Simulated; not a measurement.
Input file:

```yaml
crystal:
  periodic: [false, false, false]
  atoms:
    - {symbol: B, position_ang: [0.002337, -0.001845, 0.944446]}
    - {symbol: B, position_ang: [0.001504, -0.017987, -0.618107]}
    - {symbol: P, position_ang: [0.049468, 0.041323, -2.423620]}
    - {symbol: H, position_ang: [-0.053309, -0.021491, 2.097282]}
basis:
  gaussian: {orbitals: cc-pVDZ}
magnetization: {spin_polarized: false, initial_magnetization: 2}
hamiltonian: {xc: hf}
output: {orbitals: {seedname: orbitals}}
```

```sh
$ dft run in.yaml --threads 1 --pin off --events-out ev --progress --plain --max-ram 2393MiB
```

Log:

```
500 factors; integrals over basis functions are off by at most 1.3e-3 eV
mean field evaluation 1: about -10625.9569 eV, gradient 1.2e1 eV
mean field evaluation 2: about -10626.0360 eV, gradient 1.3e1 eV
mean field evaluation 4: about -10627.1182 eV, gradient 1.7e0 eV
mean field evaluation 8: about -10627.2209 eV, gradient 7.7e-1 eV
mean field evaluation 16: about -10627.4391 eV, gradient 3.1e-1 eV
mean field evaluation 32: about -10627.4428 eV, gradient 3.3e-3 eV
mean field evaluation 64: about -10627.4417 eV, gradient 1.2e-2 eV
mean field evaluation 96: about -10627.4397 eV, gradient 3.5e-3 eV
mean field evaluation 128: about -10627.4397 eV, gradient 3.8e-3 eV
mean field evaluation 160: about -10627.4329 eV, gradient 2.8e-1 eV
mean field evaluation 192: about -10627.4107 eV, gradient 4.6e-1 eV
mean field evaluation 224: about -10627.4386 eV, gradient 2.1e-3 eV
mean field evaluation 256: about -10627.4368 eV, gradient 5.1e-1 eV
mean field evaluation 288: about -10627.4423 eV, gradient 2.8e-3 eV
mean field evaluation 320: about -10627.1108 eV, gradient 1.7e0 eV
mean field evaluation 352: about -10627.2173 eV, gradient 4.0e0 eV
mean field evaluation 384: about -10620.6150 eV, gradient 2.7e1 eV
mean field -10627.44283822 eV, -390.5513207649 hartree, gradient 9.9e-6 eV, S^2 2.000000; 3 other end points of the search recorded, 0 dependent functions left out
reference -10627.44283822 eV, -390.5513207649 hartree; 14, 12 occupied and 37, 39 virtual orbitals, 500 factors
Total energy: -10627.44283822 eV, -390.5513207649 hartree
```

Ran on 1 thread of INTEL XEON PLATINUM 8581C, shared host: 1.7 s wall, 0.17 GiB peak host memory.

Hardware used: one thread of Intel Xeon Platinum 8581C. The machine was shared, and the program was a development build.
